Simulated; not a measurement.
The same path of C3H2O2 (7 atoms, charge 0, multiplicity 1) was run twice with different band settings. Made: C2–H6.

These are results of UKS PBE0-D4/def2-SVP, not measurements.

Relaxed end points:

```xyz
7
Properties=species:S:1:pos:R:3
C -0.662 0.288 1.779
C -0.290 0.031 0.657
C 0.112 -0.338 -0.689
O -0.292 -1.310 -1.270
O 0.985 0.531 -1.204
H -0.990 0.519 2.777
H 1.197 0.210 -2.095
```

```xyz
7
Properties=species:S:1:pos:R:3
C -1.048 -0.124 1.970
C -0.483 -0.119 0.831
C 0.023 -0.349 -0.524
O -0.309 -1.282 -1.196
O 0.881 0.602 -0.892
H -0.178 0.815 1.557
H 1.174 0.388 -1.792
```

Common settings: movable images 7; climbing image yes; spring 5.0 eV/Å²; optimiser quadratic models (default); force threshold 0.05 eV/Å; iteration limit 60; end points relaxed.

| run | start path |
| --- | --- |
| 1 | through a guess of the saddle point |
| 2 | straight line |

Q: What does each run give, and how far can it be trusted?

A: Run 1: converged after 17 iterations, highest image 1.965 eV above the first end. A vibrational analysis at the climbing image gives one clearly imaginary mode, 647i cm⁻¹: a first-order saddle point.
Run 2: converged after 12 iterations, highest image 1.965 eV above the first end. Another band between the same ends (7 images) ends at a top of the same energy, where a vibrational analysis finds 1 clearly imaginary mode.

Wall time of the runs: PBE0-D4/def2-SVP relaxation (2 runs, 7 atoms), 6 to 10 s each; PBE0-D4/def2-SVP vibrational analysis, 20 s; PBE0-D4/def2-SVP path search (2 runs, 7 atoms), 66 to 92 s each. They ran on 2 threads of AMD EPYC 9R45 (Zen 5). This isn't a like-for-like benchmark. The hosts were shared, and the program was a development build.
